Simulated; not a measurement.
Reaction (isomerisation): `C=C1OC1(C)Cl` → `CC(=C=O)CCl`

Gas-phase electronic energies from the program, PBE0-D4/def2-TZVP geometries. CBS: MP2 limit from def2 TZ/QZ plus the TZ coupled-cluster correction, frozen cores. Functionals use def2-TZVPP. B3LYP here is the variant with VWN-RPA as its local correlation; programs differ in this. One conformer a species, not always the lowest.

CCSD(T)/CBS gives -103.0 kJ/mol.

(1) Another level gave -110.2 kJ/mol. Which?
A. CCSD(T)/def2-TZVPP
B. PBE-D4/def2-TZVPP
C. SCS-MP2/def2-TZVPP
D. B3LYP/def2-TZVPP

Largest T1 diagnostic among the species: 0.013.

Results:

(1) C. SCS-MP2/def2-TZVPP -110.2, PBE-D4 -99.9, CCSD(T)/def2-TZVPP -105.0, B3LYP -114.6 kJ/mol.

In def2-TZVPP, CCSD(T) changes the Hartree–Fock value by +24.4 kJ/mol (the triples alone add +1.7 kJ/mol) and MP2 changes it by +21.8 kJ/mol.

CCSD(T)/CBS has its own doubt, a few kJ/mol and more with outer-core shells, so smaller differences from it don't rank the levels.

Wall times of runs on species here (11 atoms): PBE-D4/def2-TZVPP single point (2 runs), 2.8 s each; CCSD(T)/def2-TZVPP single point (2 runs), 4.4 min each. They ran on 4 threads of Arm Neoverse V1. The hosts were shared, and the program was a development build.
